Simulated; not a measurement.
The lattice constants in a series of structures.

Cell A: CeRuSi (P4/nmm), 6 atoms in the cell; this is a cell from a database of computed structures that this text hasn't matched to a measured one; spin state with PBE: parallel moments, net moment 1.1 μB a cell, k-point mesh 8×8×6 on the run's own vectors.
```xyz
6
Lattice="4.2098 0.0000 0.0000 0.0000 4.2098 0.0000 0.0000 0.0000 6.7732" Properties=species:S:1:pos:R:3 pbc="T T T"
Ce     2.1049     0.0000     4.6022
Ce     0.0000     2.1049     2.1710
Si     2.1049     0.0000     1.2521
Si     0.0000     2.1049     5.5210
Ru     0.0000     0.0000     0.0000
Ru     2.1049     2.1049     0.0000
```

Cell B: CeRuSiH (P4/nmm), 8 atoms in the cell; this cell was made by adding hydrogen to the CeRuSi structure and relaxing it, and hasn't been matched to a measured one; spin state with PBE: parallel moments, net moment 1.3 μB a cell, k-point mesh 8×8×6 on the run's own vectors.
```
CELL_PARAMETERS angstrom
      4.17080     0.00000     0.00000
      0.00000     4.17080     0.00000
      0.00000     0.00000     7.21896
ATOMIC_POSITIONS crystal
  Ce 0.50000 0.00000 0.67017
  Ce 0.00000 0.50000 0.32983
  Si 0.50000 0.00000 0.16323
  Si 0.00000 0.50000 0.83677
  Ru 0.00000 0.00000 0.00000
  Ru 0.50000 0.50000 0.00000
  H  0.00000 0.00000 0.50000
  H  0.50000 0.50000 0.50000
```

Plane-wave PAW calculations with the program, its default PAW set. Each column's cells are at rest at that level. No structure search was made; lower ones may exist. The meshes named are those of the closing points. Distinct lengths of the conventional cell; for sheets those of the run's cell.

Values (Å):

| system | PBE |
|---|---|
| A | 4.210, 6.773 |
| B | 4.171, 7.219 |

With PBE the first length of A exceeds that of B by 0.039 Å.
